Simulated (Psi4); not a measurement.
# C2F3N (trifluoromethylisocyanide) at PBE0/def2-SVP

Aim: the vertical ionisation energy of C2F3N (trifluoromethylisocyanide) at PBE0/def2-SVP, from 2 runs. The job is set up through a Python script.

The results are computed with Psi4 1.11.

3 further runs of the same task are left out: 3 that didn't finish.

### 1 The molecule

C2F3N: 6 atoms, total charge 0, spin state singlet. SMILES: `[C-]#[N+]C(F)(F)F`. The shape is that of a PBE0-D4/def2-TZVP optimisation.

Bond lengths: C1–N2 1.169 Å, N2–C3 1.402 Å, C3–F4 1.323 Å, C3–F5 1.323 Å, C3–F6 1.323 Å. Angles: C1–N2–C3 180.0°, N2–C3–F4 110.1°, N2–C3–F5 110.1°, N2–C3–F6 110.1°, F4–C3–F5 108.8°, F4–C3–F6 108.8°, F5–C3–F6 108.8°.

### 2 Energy and forces at PBE0/def2-SVP

File calc.py:

```python
import psi4

psi4.set_memory(2200000000)
psi4.set_num_threads(1)
psi4.set_output_file('psi4.out', False)

geom = psi4.geometry("""
C      1.60224209    -3.28540225     1.71218636
N      0.72559814    -1.48685541     0.77529794
C     -0.32616673     0.66886856    -0.34854109
F     -2.43991989     0.06999546    -1.54281020
F      1.28083747     1.65067577    -1.99364216
F     -0.84259108     2.38271788     1.39750916
units au
symmetry c1
no_reorient
no_com
""")

options = {'basis': 'def2-SVP', 'reference': 'rks', 'puream': True, 'e_convergence': 1e-09, 'd_convergence': 1e-08, 'scf_type': 'pk', 'dft_radial_points': 99, 'dft_spherical_points': 590}
psi4.set_options(options)

result, w = psi4.gradient("PBE0", return_wfn=True)
print('gradient / Eh bohr^-1')
print(result.np.round(6))
print(f'energy = {w.energy():.10f} Eh')
```

Run with:

```
$ python calc.py
```

psi4.out:

```text
[...]
  Running in c1 symmetry.
[...]
  Nuclear repulsion =  237.787180708941122
[...]
  Multiplicity = 1
[...]
  Nalpha       = 23
  Nbeta        = 23
[...]
    Number of basis functions: 84
[...]
   @RKS iter   1:  -429.55721035337064   -2.16453e-01   6.75632e-03 ADIIS/DIIS
[...]
   @RKS iter  10:  -429.67882851191837   -2.27374e-12   6.31603e-09 DIIS
[...]
    Orbital Energies [Eh]
    ---------------------
    Doubly Occupied:
       1A    -24.847248     2A    -24.847181     3A    -24.847175
       4A    -14.473369     5A    -10.568091     6A    -10.328227
       7A     -1.389854     8A     -1.288791     9A     -1.288787
      10A     -1.027585    11A     -0.826286    12A     -0.710308
      13A     -0.665797    14A     -0.665796    15A     -0.530111
      16A     -0.530103    17A     -0.507524    18A     -0.496373
      19A     -0.496371    20A     -0.466039    21A     -0.426361
      22A     -0.426355    23A     -0.358772
[...]
  @RKS Final Energy:  -429.67882851191837
   => Energetics <=
    Nuclear Repulsion Energy =            237.7871807089411220
    One-Electron Energy =               -1064.6260430854629249
    Two-Electron Energy =                 434.0212035898425711
    DFT Exchange-Correlation Energy =     -36.8611697252391934
    Empirical Dispersion Energy =           0.0000000000000000
    VV10 Nonlocal Energy =                  0.0000000000000000
    Total Energy =                       -429.6788285119183683
[...]
 Multipole Moments:
 ------------------------------------------------------------------------------------
     Multipole            Electronic (a.u.)      Nuclear  (a.u.)        Total (a.u.)
 ------------------------------------------------------------------------------------
 L = 1.  Multiply by 2.5417464519 to convert [e a0] to [Debye]
 Dipole X            :          5.1064576           -5.2794224           -0.1729647
 Dipole Y            :        -10.4684697           10.8233120            0.3548422
 Dipole Z            :          5.4567088           -5.6415316           -0.1848228
 Magnitude           :                                                    0.4358776
[...]
  -Total Gradient:
     Atom            X                  Y                   Z
    ------   -----------------  -----------------  -----------------
       1       -0.007149901679     0.014657591425    -0.007640125963
       2        0.006911981117    -0.014191424686     0.007385860479
       3        0.001519694980    -0.003095963639     0.001630475653
       4       -0.001973470243    -0.000261925009    -0.001178417337
       5        0.001280399680     0.001127749090    -0.001589676946
       6       -0.000570660956     0.001767889117     0.001371026327
[...]
```

On the terminal:

```text
gradient / Eh bohr^-1
[[-0.00715   0.014658 -0.00764 ]
 [ 0.006912 -0.014191  0.007386]
 [ 0.00152  -0.003096  0.00163 ]
 [-0.001973 -0.000262 -0.001178]
 [ 0.00128   0.001128 -0.00159 ]
 [-0.000571  0.001768  0.001371]]
energy = -429.6788285119 Eh
```

Run time: 12 s. Hardware: 1 thread of AMD EPYC 9R45 (Zen 5), shared host; peak memory 0.99 GiB.

### 3 The doublet cation: the energy at UPBE0/def2-SVP

File c2f3n.xyz:

```xyz
6
C2F3N
C      0.847870    -1.738560     0.906050
N      0.383970    -0.786810     0.410270
C     -0.172600     0.353950    -0.184440
F     -1.291150     0.037040    -0.816420
F      0.677790     0.873500    -1.054990
F     -0.445880     1.260880     0.739530
```

File calc.py:

```python
import psi4

psi4.set_memory(2200000000)
psi4.set_num_threads(1)
psi4.set_output_file('psi4.out', False)

with open('c2f3n.xyz') as f:
    atoms = ''.join(f.readlines()[2:])
mol = psi4.geometry('1 2\n' + atoms + 'symmetry c1\nno_reorient\nno_com')

psi4.set_options({
    'basis': 'def2-SVP',
    'reference': 'uks',
    'puream': True,
    'e_convergence': 1e-09,
    'd_convergence': 1e-08,
    'scf_type': 'pk',
    'dft_radial_points': 99,
    'dft_spherical_points': 590,
    'maxiter': 100,
})

E, wfn = psi4.energy('pbe0', molecule=mol, return_wfn=True)
psi4.oeprop(wfn, 'MULLIKEN_CHARGES', 'QUADRUPOLE', 'MAYER_INDICES')
print(f'total energy {E:.8f} hartree = {E * 27.211386:.5f} eV')
for k, v in sorted(psi4.core.scalar_variables().items()):
    print(f'{k:45s} {v:18.10f}')
```

Run with:

```
$ python calc.py
```

psi4.out, shortened:

```text
[...]
  Running in c1 symmetry.
[...]
  Nuclear repulsion =  237.787180612646182
[...]
  Multiplicity = 2
[...]
  Nalpha       = 23
  Nbeta        = 22
[...]
    Number of basis functions: 84
[...]
   @UKS iter   1:  -429.08300507534267    2.57752e-01   6.99320e-03 DIIS/ADIIS
[...]
   @UKS iter  15:  -429.21905673201508   -1.70530e-13   3.84335e-09 DIIS
[...]
   @S^2 Observed:                7.948873879E-01
[...]
  @UKS Final Energy:  -429.21905673201508
   => Energetics <=
    Nuclear Repulsion Energy =            237.7871806126461820
    One-Electron Energy =               -1053.3360886047244094
    Two-Electron Energy =                 422.9009925833736929
    DFT Exchange-Correlation Energy =     -36.5711413233104636
    Empirical Dispersion Energy =           0.0000000000000000
    VV10 Nonlocal Energy =                  0.0000000000000000
    Total Energy =                       -429.2190567320150762
[...]
 Multipole Moments:
 ------------------------------------------------------------------------------------
     Multipole            Electronic (a.u.)      Nuclear  (a.u.)        Total (a.u.)
 ------------------------------------------------------------------------------------
 L = 1.  Multiply by 2.5417464519 to convert [e a0] to [Debye]
 Dipole X            :          6.3753830           -5.2794224            1.0959606
 Dipole Y            :        -13.0703562           10.8233119           -2.2470443
 Dipole Z            :          6.8126984           -5.6415317            1.1711667
 Magnitude           :                                                    2.7607914
 L = 2.  Multiply by 1.3450342976 to convert [e a0^2] to [Debye ang]
 Quadrupole XX       :       -113.3914316           94.4602561          -18.9311755
 Quadrupole XY       :         36.8737265          -41.0227862           -4.1490597
[...]
  Mulliken Charges: (a.u.)
   Center  Symbol    Alpha    Beta     Spin     Total
       1     C     3.35082  2.10155  1.24927  0.54762
       2     N     3.34857  3.61276 -0.26419  0.03867
       3     C     2.67933  2.65684  0.02249  0.66383
       4     F     4.54043  4.54296 -0.00253 -0.08340
       5     F     4.54043  4.54294 -0.00252 -0.08337
       6     F     4.54042  4.54294 -0.00251 -0.08336
   Total alpha = 23.00000, Total beta = 22.00000, Total charge =  1.00000
  Mayer Bond Indices:
[...]
```

Standard output:

```text
total energy -429.21905673 hartree = -11679.64543 eV
CURRENT ENERGY                                   -429.2190567320
CURRENT REFERENCE ENERGY                         -429.2190567320
DD SOLVATION ENERGY                                 0.0000000000
DFT FUNCTIONAL TOTAL ENERGY                      -429.2190567320
DFT TOTAL ENERGY                                 -429.2190567320
DFT VV10 ENERGY                                     0.0000000000
DFT XC ENERGY                                     -36.5711413233
GRID ELECTRONS ALPHA                               23.0000000383
GRID ELECTRONS BETA                                22.0000000364
GRID ELECTRONS TOTAL                               45.0000000747
NUCLEAR REPULSION ENERGY                          237.7871806126
ONE-ELECTRON ENERGY                             -1053.3360886047
PCM POLARIZATION ENERGY                             0.0000000000
PE ENERGY                                           0.0000000000
SCF ITERATION ENERGY                             -429.2190567320
SCF ITERATIONS                                     15.0000000000
SCF TOTAL ENERGY                                 -429.2190567320
TWO-ELECTRON ENERGY                               422.9009925834
XC GRID RADIAL POINTS                              99.0000000000
XC GRID SPHERICAL POINTS                          590.0000000000
XC GRID TOTAL POINTS                           331473.0000000000
```

Wall time 18 s (1 thread of AMD EPYC 9R45 (Zen 5), shared host); peak memory 0.99 GiB.

### 4 Results

Level: PBE0/def2-SVP.

| quantity | value |
| --- | --- |
| singlet C2F3N: total energy | -429.67883 Eh |
| singlet C2F3N: dipole moment | 1.11 D |
| singlet C2F3N: HOMO energy | -9.76 eV |
| singlet C2F3N: LUMO energy | -0.67 eV |
| singlet C2F3N: HOMO–LUMO gap | 9.09 eV |
| singlet C2F3N: largest force on an atom | 0.926 eV/Å |
| doublet cation: total energy | -429.21906 Eh |
| doublet cation: HOMO energy (highest over α and β) | -17.94 eV |
| doublet cation: LUMO energy (lowest over α and β) | -14.82 eV |
| doublet cation: ⟨S²⟩ | 0.795 |
| vertical ionisation energy (to the doublet cation) | 12.511 eV |

**Reading.** The vertical ionisation energy comes to 12.51 eV (289 kcal/mol). The largest force (singlet C2F3N) is 0.93 eV/Å: the shape isn't a stationary point for this species at this level. −ε(HOMO) before ionisation, 9.76 eV, is 2.75 eV below this ionisation energy.
